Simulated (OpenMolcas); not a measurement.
# FNO-MP2/3-21G (RICD fitting, virtual fraction 0.6) run of [HO2]− (hydroperoxide(1-))

We compute a single-point energy of [HO2]− (hydroperoxide(1-)). 

The results are computed with OpenMolcas 26.06.

7 further runs of the same task are left out: 7 set aside as unsound or not needed.

## Step 1: The system as given

[HO2]− has 3 atoms, charge -1, and is taken as a singlet. SMILES: `[O-]O`. The O2–H3 distance was set to 1.926 Å, away from the relaxed value. At this shape a bond of the SMILES string is far longer than usual.

Bond lengths: O1–O2 1.458 Å.

## Step 2: A single-point energy at FNO-MP2/3-21G (RICD fitting, virtual fraction 0.6)

Input file job.input:

```
* HO2 FNO-MP2
>>> EXPORT MOLCAS_PRINT=2

&GATEWAY
 BasLib
 $CurrDir
 Coord
 3
 bohr
 O     -2.26570414     2.17947027    -0.98875951
 O     -2.05671933    -0.56044364    -1.17811007
 H      1.13287191    -1.08974836     0.49439015
 Basis
 3-21G
 Group
 NoSym
 RICD

&SEWARD

&SCF
 Charge
 -1
 PrOrbitals
 0

&MBPT2
 FNOMP2
 0.6
 DoMP2
 Frozen
 2
```

The basis set 3-21G is read from a file made from the Basis Set Exchange's data (not shown).

Run with:

```sh
$ export MOLCAS_MEM=1860
$ pymolcas job.input > job.log
```

What it wrote:

```text
--- Start Module: gateway ---
[...]
--- Stop Module: gateway /rc=_RC_ALL_IS_WELL_ ---
[...]
      Basis functions           20
[...]
--- Start Module: scf ---
[...]
       Convergence after  17 Iterations
[...]
::    Total SCF energy                               -149.1475136195
[...]
      Total spin, S                                     0.0000000000
[...]
      Total electronic charge=   18.000000
      Total            charge=   -1.000000
[...]
      Dipole Moment (debye):
      Origin of the operator (angstrom)=   -1.0904    0.3977   -0.5478
                   X= -2.3530E+00               Y=  4.9014E-01               Z= -1.2228E+00           Total=  2.6966E+00
      Center of Charge (angstrom)
[...]
--- Stop Module: scf /rc=_RC_ALL_IS_WELL_ ---
--- Start Module: mbpt2 ---
[...]
WARNING!
Default frozen orbitals as non valence orbitals is overwritten by user input.
Default values:   2
[...]
       Reference weight ( Cref**2 )         =        0.90027
::    Total MBPT2 energy                             -149.3530924185
[...]
--- Stop Module: mbpt2 /rc=_RC_ALL_IS_WELL_ ---
[...]
```

Wall time 1.8 s (1 thread of Arm Neoverse V1, shared host); peak memory 0.14 GiB.

## Step 3: Outcome

Level: FNO-MP2/3-21G (RICD fitting, virtual fraction 0.6), 2 core orbitals frozen.

| quantity | value |
| --- | --- |
| total energy | -149.35309 Eh |
| HOMO energy (Hartree–Fock orbitals) | -1.42 eV |
| LUMO energy (Hartree–Fock orbitals) | 8.50 eV |
| HOMO–LUMO gap (to an unbound level, set by the basis) | 9.93 eV |
| correlation energy (2 core orbitals frozen) | -205.6 mEh |

The run may have ended on a state above the lowest. Mulliken charges of the mean-field density run from -0.46 on O1 to -0.17 on O2.
